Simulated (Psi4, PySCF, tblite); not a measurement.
Two rigid molecules brought together: CH4 ··· C2H4 (SMILES C and C=C). Monomers: optimised at B3LYP-D3(BJ) (def2-TZVP), held rigid. Orientation: a random orientation, not optimised. R is the distance of the centres of mass, along which the second monomer moves.

Geometry at R = 4.40 Å (first 5 atoms: monomer A):
```
11

C      0.0000     0.0000     0.0000
H     -0.1138     0.8959    -0.6088
H      0.0493    -0.8748    -0.6470
H      0.9166     0.0718     0.5838
H     -0.8521    -0.0930     0.6720
C     -4.3475    -0.8841    -1.8880
C     -3.8975    -0.8643    -0.6424
H     -3.8276    -0.3736    -2.6897
H     -5.2544    -1.4115    -2.1579
H     -2.9906    -0.3369    -0.3725
H     -4.4173    -1.3748     0.1593
```

Levels of theory: SCS-MP2/aug-cc-pVDZ = DF-SCS-MP2/aug-cc-pVDZ, frozen core, counterpoise-corrected (Psi4 1.11); RHF/6-31G* = restricted Hartree-Fock/6-31G*, spherical d, no counterpoise correction (PySCF); PBE/def2-TZVP, counterpoise-corrected (Psi4); MP2/aug-cc-pVDZ = DF-MP2/aug-cc-pVDZ, frozen core, counterpoise-corrected run with Psi4; GFN2-xTB (tblite).

Interaction energies in kJ/mol (negative: bound); R is the distance of the centres of mass, d the H5···H10 distance.

```
R / Å  d / Å  SCS-MP2/aug-cc-pVDZ  RHF/6-31G*  PBE/def2-TZVP  MP2/aug-cc-pVDZ  GFN2-xTB
-----  -----  -------------------  ----------  -------------  ---------------  --------
3.77    1.78                11.62       17.47           9.71             9.56      9.46
4.03    2.03                 3.38        6.92           2.73             2.06      1.72
4.21    2.21                 0.94        3.51           0.69            -0.04     -0.35
4.40    2.39                -0.25        1.63          -0.29            -0.97     -1.21
4.61    2.60                -0.73        0.61          -0.68            -1.26     -1.43
4.83    2.82                -0.82        0.13          -0.74            -1.20     -1.33
5.10    3.08                -0.71       -0.09          -0.62            -0.98     -1.09
5.44    3.42                -0.52       -0.13          -0.41            -0.69     -0.78
5.92    3.90                -0.31       -0.07          -0.19            -0.41     -0.47
6.59    4.56                -0.16       -0.02          -0.05            -0.20     -0.24
7.62    5.59                -0.06        0.00          -0.01            -0.08     -0.10
8.88    6.85                -0.02        0.00           0.00            -0.03     -0.04
```

Lowest grid point: SCS-MP2/aug-cc-pVDZ -0.82 kJ/mol at R = 4.83 Å; RHF/6-31G* -0.13 kJ/mol at R = 5.44 Å; PBE/def2-TZVP -0.74 kJ/mol at R = 4.83 Å; MP2/aug-cc-pVDZ -1.26 kJ/mol at R = 4.61 Å; GFN2-xTB -1.43 kJ/mol at R = 4.61 Å.
